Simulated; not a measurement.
# Volume per atom of SiC (P6₃mc, No. 186, 12 atoms in the cell) at several levels of theory

No measured value is used here.

| level (code) | value (Å³/atom) |
|---|---|
| LDA | 10.14 |
| PBE | [?] |
| PBEsol | 10.33 |
| revPBE | 10.62 |
| RPBE | [?] |
| PBE-D4 | 10.30 |
| PBEsol-D3(BJ) | 10.16 |
| rVV10 | 10.60 |
| r²SCAN | 10.33 |
| r²SCAN-D4 | [?] |
| r²SCAN+rVV10 | 10.30 |

### Question
Complete the blanks.

### Answer

- PBE, value (Å³/atom): 10.50
- RPBE, value (Å³/atom): 10.66
- r²SCAN-D4, value (Å³/atom): 10.26

LDA, PBE, PBEsol, revPBE, RPBE, PBE-D4, PBEsol-D3(BJ), rVV10, r²SCAN, r²SCAN-D4, r²SCAN+rVV10: the relaxation could not lower the start's symmetry, so the cell can be a saddle point above a distorted one. Cutoffs differ between the levels. The program's density-functional and Hartree–Fock values are scalar-relativistic unless marked +SOC, with PAW data made under PBE.
